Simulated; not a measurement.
C3H8, charge -1, doublet, at the geometry of the source list (a state made from the parent by changing its charge; the spin is typed, not shown lowest) (a gas-phase anion, which may not be bound at this level); HF/STO-3G.

Here is a job for the program.
Input:
```yaml
crystal:
  periodic: [false, false, false]
  atoms:
    - {symbol: C, position_ang: [1.12840000, 0.51630000, -0.31860000]}
    - {symbol: C, position_ang: [0.13190000, -0.60600000, -0.05960000]}
    - {symbol: C, position_ang: [-1.22700000, -0.06370000, 0.36310000]}
    - {symbol: H, position_ang: [2.09270000, 0.11340000, -0.61920000]}
    - {symbol: H, position_ang: [0.76850000, 1.17070000, -1.10960000]}
    - {symbol: H, position_ang: [1.27120000, 1.11390000, 0.57910000]}
    - {symbol: H, position_ang: [0.52000000, -1.26200000, 0.72310000]}
    - {symbol: H, position_ang: [0.01720000, -1.20520000, -0.96590000]}
    - {symbol: H, position_ang: [-1.92660000, -0.87630000, 0.54410000]}
    - {symbol: H, position_ang: [-1.13690000, 0.52100000, 1.27610000]}
    - {symbol: H, position_ang: [-1.63960000, 0.57770000, -0.41260000]}
basis:
  gaussian:
    orbitals: STO-3G
    symmetry_tolerance_ang: 0.01
hamiltonian:
  xc: hf
total_charge: -1
magnetization: {spin_polarized: true, initial_magnetization: 1}
```

Write the output that the program gives for this input, abridged.


```
Functional definition: HF
321 factors; integrals over basis functions are off by at most 3.2e-5 eV
mean field evaluation 1: about -3163.0342 eV, gradient 9.5e0 eV
mean field evaluation 2: about -3163.3062 eV, gradient 9.4e0 eV
mean field evaluation 4: about -3164.1248 eV, gradient 1.0e0 eV
mean field evaluation 8: about -3164.1687 eV, gradient 7.7e-4 eV
mean field evaluation 16: about -3164.3716 eV, gradient 9.7e-1 eV
mean field evaluation 32: about -3164.2999 eV, gradient 2.2e-1 eV
mean field evaluation 64: about -3164.1214 eV, gradient 1.1e0 eV
mean field -3164.38454388 eV, -116.2889870908 hartree, gradient 6.4e-6 eV, S^2 0.762267; 3 other end points of the search recorded, 0 dependent functions left out
reference -3164.38454388 eV, -116.2889870908 hartree; 14, 13 occupied and 9, 10 virtual orbitals, 321 factors
Total energy: -3164.38454388 eV, -116.2889870908 hartree
```
